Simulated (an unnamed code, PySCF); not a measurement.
Gas-phase reaction (SMILES): CCC [propane] → C[CH]C + H atom; the C-H bond at the site shown breaks (other sites are not compared here).

Structures are relaxed separately at B3LYP-D3(BJ)/def2-TZVP in the unnamed code. Valence correlation only, unless marked. Open shells are spin-unrestricted. Spin-orbit coupling is left out. Non-relativistic. Basis-set limits of correlation are two-point, X^-3; Hartree-Fock from the larger set. The bracket is a focal-point correction in the basis named. Thermal terms are rigid-rotor harmonic-oscillator values from B3LYP-D3(BJ) frequencies (PySCF) at 298.15 K and 1 atm. 1 Eh = 627.5095 kcal/mol. Atoms have translation alone. Electronic entropy comes from spin alone.

```tsv
species	E, RI-MP2/CBS(cc-pVTZ,cc-pVQZ)+[CCSD(T)-MP2]/cc-pVTZ (unnamed code) (Eh)	E, PBE/def2-TZVPD (unnamed code) (Eh)	H - E (Eh)	G - E (Eh)
CCC	-118.97835	-119.00122	0.10859	0.07813
C[CH]C	-118.30800	-118.34154	0.09378	0.06039
H atom	-0.49995	-0.49962	0.00236	-0.01065
```

Q: Work out ΔE and ΔH, ΔG, ΔS and the equilibrium constant at 298.15 K at the first level, then ΔH at the second.

A: 
1. ΔE = [(-118.30800) + (-0.49995)] - [(-118.97835)] = 0.17040 Eh = 106.9 kcal/mol at RI-MP2/CBS(cc-pVTZ,cc-pVQZ)+[CCSD(T)-MP2]/cc-pVTZ.
2. The terms H - E add up to -0.01245 Eh, so ΔH = (0.17040 + (-0.01245))×627.5095 = 99.1 kcal/mol.
3. The terms G - E add up to -0.02839 Eh, so ΔG = 89.1 kcal/mol, and ΔS = (-0.01245 - (-0.02839))×627509.5/298.15 = 33.5 cal/(mol K).
4. log10 K = -ΔG/(RT ln 10) = -65.3, with RT ln 10 = 1.3642 kcal/mol.
5. With ΔH and ΔS taken as constant, ΔG changes sign near ΔH/ΔS = 2960 K, a rough figure that leaves out heat capacities.
6. At PBE/def2-TZVPD the same steps give ΔE = 100.4 and ΔH = 92.6 kcal/mol, a shift of -6.5 from the first level.
7. Tabulated enthalpies of formation (CCC -24.9 kcal/mol, ATcT 1.112; C[CH]C 21.5 kcal/mol, G2/97 table; H atom 52.1 kcal/mol, ATcT 1.112) give ΔH = 98.5, so the errors are +0.6 and -5.9 kcal/mol; the tables hold anharmonic motion, scalar relativity, spin-orbit effects, which both levels lack, and core correlation, which the frozen-core level lacks. G2/97 and CRC values are older and not checked against later work.
